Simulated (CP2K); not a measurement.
# CH4O (methanol): HF/STO-3G, part 2 of 2

CP2K 2026.2. Earlier steps stand in the parts before.

## (3) The distorted shape, same level

File mol.inp:

```
&global
 project_name mol
 run_type ENERGY
 print_level MEDIUM
&end global

&force_eval
 method Quickstep
 &dft
  basis_set_file_name ./sto_3g.basis
  potential_file_name POTENTIAL
  charge 0
  multiplicity 1
  &qs
   method GAPW
   eps_default 1.0E-10
  &end qs
  # plane-wave cutoff in Ry
  &mgrid
   cutoff 280
   rel_cutoff 50
   ngrids 4
  &end mgrid
  # no periodic images
  &poisson
   periodic NONE
   poisson_solver MULTIPOLE
  &end poisson
  &scf
   scf_guess ATOMIC
   eps_scf 1.0E-07
   max_scf 100
   added_mos 5
   &diagonalization
    algorithm STANDARD
   &end diagonalization
   &mixing
    method DIRECT_P_MIXING
    alpha 0.4
   &end mixing
  &end scf
  &xc
   &xc_functional NONE
   &end xc_functional
   # exact exchange
   &hf
    fraction 1
    &screening
     eps_schwarz 1.0E-10
     screen_on_initial_p F
    &end screening
    &interaction_potential
     potential_type COULOMB
    &end interaction_potential
    &memory
     max_memory 1050
    &end memory
   &end hf
  &end xc
  # extra output
  &print
   &moments
    periodic F
    reference COM
    max_moment 1
   &end moments
   &mo ON
    energies T
    occupation_numbers T
    ndigits 6
    &each
     qs_scf 0
    &end each
    add_last NUMERIC
   &end mo
   &lowdin ON
   &end lowdin
   &hirshfeld OFF
   &end hirshfeld
  &end print
 &end dft
 &subsys
  &cell
   abc [angstrom] 8.7 9.2 9.2
   periodic NONE
  &end cell
  &coord
   UNIT bohr
   C     -0.5508930    -0.7728791    -0.5771205
   O     -0.6956460     0.2171484     1.8904839
   H     -2.0178874    -2.2109607    -0.7381251
   H      1.2768501    -1.6727667    -0.9616797
   H     -0.8991695     0.6667143    -2.0278632
   H      0.9677287     1.8679943     2.1336898
  &end coord
  &topology
   &center_coordinates
   &end center_coordinates
  &end topology
  &kind C
   basis_set STO-3G
   potential ALL
   lebedev_grid 194
   radial_grid 100
  &end kind
  &kind O
   basis_set STO-3G
   potential ALL
   lebedev_grid 194
   radial_grid 100
  &end kind
  &kind H
   basis_set STO-3G
   potential ALL
   lebedev_grid 194
   radial_grid 100
  &end kind
 &end subsys
&end force_eval
```

Started as:

```bash
$ OMP_NUM_THREADS=1 cp2k.psmp -i mol.inp > mol.out 2>&1
```

The log of the run:

```text
CP2K| version string:                                       CP2K version 2026.2
 CP2K| Input file name                                                   mol.inp

 GLOBAL| Basis set file name                                      ./sto_3g.basis
 GLOBAL| Potential file name                                           POTENTIAL
 GLOBAL| Coordinate file name                                      __STD_INPUT__
 GLOBAL| Method name                                                        CP2K
 GLOBAL| Project name                                                        mol
 GLOBAL| Run type                                                         ENERGY
 GLOBAL| FFT library                                                       FFTW3
 GLOBAL| Diagonalization library                                       ScaLAPACK
 GLOBAL| Global print level                                               MEDIUM
 GLOBAL| Total number of message passing processes                             1
 GLOBAL| Number of threads for this process                                    1
 GLOBAL| CPU model name                                                  UNKNOWN

 CELL| Volume [angstrom^3]:                                           736.368000
 CELL| Vector a [angstrom]:       8.700     0.000     0.000   |a| =     8.700000
 CELL| Vector b [angstrom]:       0.000     9.200     0.000   |b| =     9.200000
 CELL| Vector c [angstrom]:       0.000     0.000     9.200   |c| =     9.200000
 CELL| Angle (b,c), alpha [degree]:                                    90.000000
 CELL| Angle (a,c), beta  [degree]:                                    90.000000
 CELL| Angle (a,b), gamma [degree]:                                    90.000000
 CELL| Numerically orthorhombic:                                             YES
 CELL| Periodicity                                                          NONE

 GENERATE|  Preliminary Number of Bonds generated:                             0
 GENERATE|  Achieved consistency in connectivity generation.

 PW_GRID| Information for grid number                                          1
 PW_GRID| Cutoff [a.u.]                                                     37.6
 PW_GRID| spherical cutoff:                                                   NO
 PW_GRID|   Bounds   1              0      49                Points:          50
 PW_GRID|   Bounds   2              0      49                Points:          50
 PW_GRID|   Bounds   3              0      49                Points:          50
 PW_GRID| Volume element (a.u.^3)  0.3975E-01     Volume (a.u.^3)      4969.2576
 PW_GRID| Grid span                                                    HALFSPACE

 DFT| Spin restricted Kohn-Sham (RKS) calculation                            RKS
 DFT| Multiplicity                                                             1
 DFT| Number of spin states                                                    1
 DFT| Charge                                                                   0
 DFT| Self-interaction correction (SIC)                                       NO
 DFT| Cutoffs: density                                              1.000000E-10
 DFT|          gradient                                             1.000000E-10
 DFT|          tau                                                  1.000000E-10
 DFT|          cutoff_smoothing_range                               0.000000E+00
 DFT| XC density smoothing                                                  NONE
 DFT| XC derivatives                                                          PW

 FUNCTIONAL| NO EXCHANGE-CORRELATION FUNCTIONAL USED.

[... 229 lines left out ...]
                  Iteration          Convergence                     Energy [au]
[... 3 lines left out ...]
 Energy components [Hartree]           Total Energy ::          -36.898197239242
                                        Band Energy ::          -20.305220829435
                                     Kinetic Energy ::           37.924556998446
                                   Potential Energy ::          -74.822754237688
[... 1 line left out ...]
                                        Core Energy ::          -50.725273074818
                                          XC Energy ::           -4.929437889212
                                     Coulomb Energy ::           18.756513724788
[... 21 lines left out ...]
                  Iteration          Convergence                     Energy [au]
[... 3 lines left out ...]
 Energy components [Hartree]           Total Energy ::          -73.388708147594
                                        Band Energy ::          -38.091056087404
                                     Kinetic Energy ::           73.444967102318
                                   Potential Energy ::         -146.833675249912
[... 1 line left out ...]
                                        Core Energy ::         -102.879355650045
                                          XC Energy ::           -7.941146800532
                                     Coulomb Energy ::           37.431794302983
[... 20 lines left out ...]
                  Iteration          Convergence                     Energy [au]
[... 3 lines left out ...]
 Energy components [Hartree]           Total Energy ::           -0.388234892724
                                        Band Energy ::           -0.199792317294
                                     Kinetic Energy ::            0.760031879922
                                   Potential Energy ::           -1.148266772646
[... 1 line left out ...]
                                        Core Energy ::           -0.466581850378
                                          XC Energy ::           -0.308963975647
                                     Coulomb Energy ::            0.387310933301
[... 19 lines left out ...]
  Step     Update method      Time    Convergence         Total energy    Change
[... 1 line left out ...]
  Decoupling Energy:                                              -0.0000000322
[... 2 lines left out ...]
  Decoupling Energy:                                               0.0000895789
[... 1 line left out ...]
  Decoupling Energy:                                               0.0001603786
[... 1 line left out ...]
  Decoupling Energy:                                               0.0001831433
[... 1 line left out ...]
  Decoupling Energy:                                               0.0001849852
[... 1 line left out ...]
  Decoupling Energy:                                               0.0001806163
[... 1 line left out ...]
  Decoupling Energy:                                               0.0001755579
[... 1 line left out ...]
  Decoupling Energy:                                               0.0001714215
[... 1 line left out ...]
  Decoupling Energy:                                               0.0001629583
[... 1 line left out ...]
  Decoupling Energy:                                               0.0001623450
[... 1 line left out ...]
  Decoupling Energy:                                               0.0001630768
[... 1 line left out ...]
  Decoupling Energy:                                               0.0001626949
[... 1 line left out ...]
  Decoupling Energy:                                               0.0001626922
[... 1 line left out ...]
  Decoupling Energy:                                               0.0001626914
[... 1 line left out ...]
  Decoupling Energy:                                               0.0001626916
[... 2 lines left out ...]
  *** SCF run converged in    15 steps ***

  Electronic density on regular grids:        -14.0976534072        3.9023465928
  Core density on regular grids:                3.9999999997      -14.0000000003
  Hard and soft densities (Lebedev):          -17.0866526059      -13.1842763539
  Total Rho_soft + Rho1_hard - Rho1_soft      -18.0000296592
  Total charge density (r-space):             -14.0000296596
  Total Rho_soft + Rho0_soft (g-space):        -0.0000296952

  Overlap energy of the core charge distribution:               0.00000233641327
  Self energy of the core charge distribution:               -107.66476268239731
  Core Hamiltonian energy:                                    -10.60431625914708
  Hartree energy:                                              34.37616808366517
  Exchange-correlation energy:                                  0.00000000000000
  Hartree-Fock Exchange energy:                               -14.86417920047698

  GAPW| Exc from hard and soft atomic rho1:                     0.00000000000000
  GAPW| local Eh = 1 center integrals:                        -14.74189687775202

  Total energy:                                              -113.49898459969496

 MO| EIGENVALUES AND OCCUPATION NUMBERS
 MO|
 MO|  Index      Eigenvalue [a.u.]        Eigenvalue [eV]             Occupation
 MO|      1             -20.274966            -551.709887               2.000000
 MO|      2             -11.090301            -301.782442               2.000000
 MO|      3              -1.250621             -34.031141               2.000000
[... 10 lines of this table left out ...]
 MO|     14               0.737404              20.065775               0.000000
 MO| Sum:                                                              18.000000
 MO| E(Fermi):           -0.353942 a.u.         -9.631248 eV
 MO| Band gap:            0.751275 a.u.         20.443246 eV

 !-----------------------------------------------------------------------------!
                     Mulliken Population Analysis

 #  Atom  Element  Kind  Atomic population                           Net charge
       1     C        1          6.068898                             -0.068898
       2     O        2          8.212326                             -0.212326
       3     H        3          0.927404                              0.072596
       4     H        3          0.944822                              0.055178
       5     H        3          0.944789                              0.055211
       6     H        3          0.901761                              0.098239
 # Total charge                             18.000000                  0.000000

 !-----------------------------------------------------------------------------!

 LOWDIN POPULATION ANALYSIS

 #  Atom  Element  Kind  Atomic population                           Net charge
       1     C        1          5.999686                              0.000314
       2     O        2          8.155524                             -0.155524
       3     H        3          0.962698                              0.037302
       4     H        3          0.978913                              0.021087
       5     H        3          0.978900                              0.021100
       6     H        3          0.924279                              0.075721
 # Total charge                             18.000000                 -0.000000

 ELECTRIC/MAGNETIC MOMENTS
  Reference Point [Bohr]              8.01581868      8.64050653      9.31732667
  Charges
    Electronic=    -18.00000000    Core=    18.00000000    Total=     0.00000000
  Dipoles are based on the traditional operator.
  Dipole moment [Debye]
    X=  0.8327030E+00 Y=  0.3110582E+00 Z= -0.1008636E+01  Total=      1.3444321

 ENERGY| Total FORCE_EVAL ( QS ) energy [hartree]           -113.498984599694964

 MEMORY| Estimated peak process memory [MiB]                                 429

 -------------------------------------------------------------------------------
 ----                             MULTIGRID INFO                            ----
 -------------------------------------------------------------------------------
 count for grid        1:           1527          cutoff [a.u.]          140.00
 count for grid        2:            383          cutoff [a.u.]           46.67
 count for grid        3:            120          cutoff [a.u.]           15.56
 count for grid        4:              4          cutoff [a.u.]            5.19
 total gridlevel count  :           2034

 -------------------------------------------------------------------------------
 -                                                                             -
 -                                T I M I N G                                  -
 -                                                                             -
 -------------------------------------------------------------------------------
 SUBROUTINE                       CALLS  ASD         SELF TIME        TOTAL TIME
                                MAXIMUM       AVERAGE  MAXIMUM  AVERAGE  MAXIMUM
 CP2K                                 1  1.0    0.011    0.011    3.481    3.481
 qs_energies                          1  2.0    0.000    0.000    3.220    3.220
 scf_env_do_scf                       1  3.0    0.000    0.000    3.062    3.062
 scf_env_do_scf_inner_loop           15  4.0    0.001    0.001    3.062    3.062
 fft_wrap_pw1pw2                    171  9.3    0.003    0.003    2.239    2.239
 fft_wrap_pw1pw2_140                 78 10.1    0.025    0.025    2.097    2.097
 qs_ks_update_qs_env                 15  5.0    0.000    0.000    2.088    2.088
 rebuild_ks_matrix                   15  6.0    0.000    0.000    2.087    2.087
 qs_ks_build_kohn_sham_matrix        15  7.0    0.002    0.002    2.087    2.087
 fft3d_s                            172 11.2    1.222    1.222    1.230    1.230
 qs_rho_update_rho_low               16  5.0    0.000    0.000    1.044    1.044
 calculate_rho_elec                  16  6.0    0.042    0.042    1.042    1.042
 density_rs2pw                       16  7.0    0.001    0.001    0.948    0.948
 pw_gather_s                         95 10.8    0.807    0.807    0.807    0.807
 sum_up_and_integrate                15  8.0    0.000    0.000    0.610    0.610
 -------------------------------------------------------------------------------

 -------------------------------------------------------------------------------
```

Wall time 3.9 s (1 thread of Arm Neoverse V1, shared host); peak memory 0.42 GiB.

## (4) What came out

What follows sums up all 2 parts.

Level: HF/STO-3G.

```
                                                         quantity          value
                                        first shape: total energy  -113.54670 Eh
                                       first shape: dipole moment         1.48 D
                                         first shape: HOMO energy       -9.68 eV
                                         first shape: LUMO energy       16.03 eV
                                       first shape: HOMO–LUMO gap       25.71 eV
                                    distorted shape: total energy  -113.49898 Eh
                                   distorted shape: dipole moment         1.34 D
                                     distorted shape: HOMO energy       -9.63 eV
                                     distorted shape: LUMO energy       10.81 eV
                                   distorted shape: HOMO–LUMO gap       20.44 eV
energy change with the O2–H6 bond stretched from 0.959 to 1.247 Å       1.298 eV
```

What this shows: With the O2–H6 bond stretched from 0.959 to 1.247 Å the energy rises by 1.30 eV (30 kcal/mol). The first shape isn't relaxed at this level, so the change isn't measured from a minimum. The minimal basis adds a large error of its own.
